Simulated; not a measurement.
HN, SMILES `[NH]` (charge 0, multiplicity 3).

Cartesian coordinates (Å):
```xyz
2

N      0.5208     0.0000     0.0000
H     -0.5208     0.0000     0.0000
```
Charge 0, spin multiplicity 3.

Frozen-core energies in cc-pVTZ from the program at a geometry from B3LYP-D3(BJ)/def2-TZVP; the HF reference has <S^2> = 2.02 and the T1 diagnostic is 0.010.

```tsv
level	energy (Ha)
HF	-54.98108
MP2	-55.11789
CCSD	-55.13689
```

### Question
Estimate the energies of CCSD(T), CCSDT and CCSDT(Q), and give each level's difference from CCSDT(Q).

### Answer

| level | energy (Ha) | difference from CCSDT(Q) (mHa) |
|---|---|---|
| MP2 | -55.11789 | 23.33 |
| CCSD | -55.13689 | 4.34 |
| CCSD(T) | -55.14068 | 0.54 |
| CCSDT | -55.14113 | 0.10 |
| CCSDT(Q) | -55.14123 | 0.00 |
